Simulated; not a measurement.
Input for the program: U-CCSD(T)/def2-SVPD on NaF, a point of a bond scan (R = 2.891 Å).

Input:
```yaml
crystal:
  periodic: [false, false, false]
  atoms:
    - {symbol: Na, position_ang: [-0.00000000, -0.00000000, -0.86715616]}
    - {symbol: F, position_ang: [0.00000000, 0.00000000, 2.02336437]}
basis:
  gaussian:
    orbitals: def2-SVPD
correlation: {method: ccsd_t, electrons: outside_noble_gas}
scf: {omitted_lower_state_checks: [cluster_reference]}
magnetization: {spin_polarized: true, initial_magnetization: 0}
```

What total energy does the run end on?

-261.3718 hartree (reference determinant -261.1404, T1 diagnostic 0.029).
